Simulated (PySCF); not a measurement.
Identify the unknown among the candidates.

All candidates are C5H10S.

* Triplet: lowest triplet excitation (Tamm–Dancoff): 5.14 eV [TDA CAM-B3LYP/def2-SVPD]
* UV, first state: lowest singlet excitation: 5.57 eV (222 nm, f = 0.007) [TDDFT CAM-B3LYP/def2-SVPD]
* Rotational structure: rotational constants A, B, C: 4.597, 2.215, 2.008 GHz [PBE0-D3(BJ)/def2-SVP]
* Dipole: 1.91 D [CAM-B3LYP/def2-SVPD]
* Valence photoelectron: vertical ionisation energy: 9.01 eV [ΔSCF CAM-B3LYP/def2-SVPD]
* UV, strongest line: among the 10 lowest singlet transitions: S8 at 8.30 eV (149 nm, f = 0.073) [TDDFT CAM-B3LYP/def2-SVPD]
* Polarisability: 77.6 au [CAM-B3LYP/def2-SVPD]

Gas-phase values; electronic properties from PySCF, density fitting. Levels stand in brackets. One conformer (not necessarily the lowest) at the PBE0-D3(BJ)/def2-SVP geometry, without solvent, vibrations or thermal averaging.

Question: Which candidate is it?
A. `CCC1CSC1`
B. `C=CSCCC`
C. `CCSC1CC1`
D. `SC1CCCC1`

Answer: D. It is `SC1CCCC1`. Numbering: `[SH:1][CH:2]1[CH2:3][CH2:4][CH2:5][CH2:6]1`. Its formula, C5H10S, gives 1 degree of unsaturation: 1 ring and 0 π bonds in the structure found. The first electron is taken from the HOMO, whose largest Löwdin shares are 0.74 on the thiol sulfur, 0.08 on the sp3 carbon bound to sulfur and 0.06 on the S–H hydrogen. The optimised geometry has point group Cs and is an asymmetric top.

The others, at the same levels:
- `CCC1CSC1` fails: its computed lowest singlet excitation is 4.65 eV (267 nm, f = 0.000) (against 5.57 eV), rotational constant A is 7.503 GHz (against 4.597 GHz) and smallest rotational constant is 1.412 GHz (against 2.008 GHz).
- `C=CSCCC` fails: its computed static isotropic polarisability is 83.2 au (against 77.6 au), smallest rotational constant is 1.541 GHz (against 2.008 GHz) and dipole moment is 1.29 D (against 1.91 D).
- `CCSC1CC1` fails: its computed static isotropic polarisability is 80.4 au (against 77.6 au), rotational constant A is 5.477 GHz (against 4.597 GHz) and smallest rotational constant is 1.560 GHz (against 2.008 GHz).

Each candidate is one conformer, not necessarily the lowest. Dipoles, sizes and rotational constants follow the conformer. The torsions of the flexible species, by atom-mapped SMILES:
- `[CH3:1][CH2:2][CH:3]1[CH2:4][S:5][CH2:6]1`: C1–C2–C3–C4 -177°
- `[CH2:1]=[CH:2][S:3][CH2:4][CH2:5][CH3:6]`: C1–C2–S3–C4 3°, C2–S3–C4–C5 78°, S3–C4–C5–C6 65°
- `[CH3:1][CH2:2][S:3][CH:4]1[CH2:5][CH2:6]1`: C1–C2–S3–C4 68°, C2–S3–C4–C5 71°

The conformers of `SC1CCCC1` aren't listed.

Wall times with 16 atoms in the input: TDDFT CAM-B3LYP/def2-SVPD (4 runs), 43 to 94 s each; PBE0-D3(BJ)/def2-SVP geometry optimisation (4 runs), 28 s to 2.2 min each. They ran on one thread (processor not recorded). Each time covers all that its run computed.
